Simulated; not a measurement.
Wurtzite AgI was calculated with r²SCAN+rVV10 (plane waves, PAW).

Run with plane-wave cutoff 560 eV, 12×12×6 k mesh (along the axes of the cell as run), Fermi–Dirac smearing 0.01 eV, no spin polarisation, scalar-relativistic PAW data made under PBE.

Computed points:

| V (Å³/atom) | E − E_lowest (meV/atom) | P (GPa) |
|---|---|---|
| 33.209 | 6.00 | 1.451 |
| 33.901 | 1.44 | 0.683 |
| 34.593 | 0.00 | -0.002 |
| 35.285 | 1.34 | -0.607 |
| 35.977 | 5.14 | -1.140 |

Q: Estimate the bulk modulus and its pressure derivative from these points.

A: V0 = 34.592 Å³/atom, B0 = 32.1 GPa, B′ = 4.9 (fit to the energies at full precision).

Shape and atoms are relaxed at each volume.

Note: the bulk modulus comes from volumes at which shape and atoms were relaxed.

Spin–orbit coupling is not included.

The computed numbers hold no vibrational or temperature effects.

The program is a first-principles code.
